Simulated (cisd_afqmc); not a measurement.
Input (AFQMC/CISD/cc-pV(T+d)Z; cisd_afqmc is a phaseless AFQMC code with CISD trial states that reads the integrals written by the unnamed code): A basis named .json is the Basis Set Exchange file of that set.

Unnamed-code input:
```python
import cisd_afqmc

open("ham.yaml", "w").write("""\
crystal:
  periodic: [false, false, false]
  atoms:
    - {symbol: Al, position_ang: [0.00000000, -0.00000000, -0.00000000]}
    - {symbol: H, position_ang: [0.88965357, 0.97624687, -0.87936339]}
    - {symbol: H, position_ang: [0.38802203, -0.28046678, 1.51281152]}
    - {symbol: H, position_ang: [-1.27767560, -0.69578009, -0.63344813]}
basis:
  gaussian:
    orbitals: cc-pV_T+d_Z.json
magnetization: {spin_polarized: false}
correlation: {method: ccsd, electrons: outside_noble_gas, hamiltonian_folder: ham}
""")
rep = cisd_afqmc.dft("ham.yaml")
e_ccsd = rep["correlation"]["coupled_cluster"]["energy"]["hartree"]
out = cisd_afqmc.run("ham", e_ccsd, trial="CISD", walkers=2000, populations=1, threads=12, dt=0.005, steps=40, early=24, settle=10, least=100,
    cut=5e-5, rank_cut=2e-4, target=0.0004, seconds=1000, seed=4, memory=62639, gpu=True)
```

Output:

```
orbitals 76, occupied [3], factors 377 of 462, rank of the doubles 81 of 219
E(HF) = -243.645948
E(CCSD) on the cut factors = -243.763360, shift to the whole factors -0.000013
Energy of the trial state on the determinant = -243.763211
  tau behind 7.2 of longer steps, mean of the populations' last blocks
   2.0  -243.76525
   4.0  -243.76528
   6.0  -243.76517
   8.0  -243.76547
  10.0  -243.76534
  12.0  -243.76530
  14.0  -243.76507
  16.0  -243.76521
  18.0  -243.76552
  20.0  -243.76543
  22.0  -243.76545
blocks 100 (0 outliers left out), error by blocks joined: 1: 0.00002, 2: 0.00003, 4: 0.00003, 8: 0.00004
E(AFQMC/CISD) = -243.76533 +/- 0.00004
```
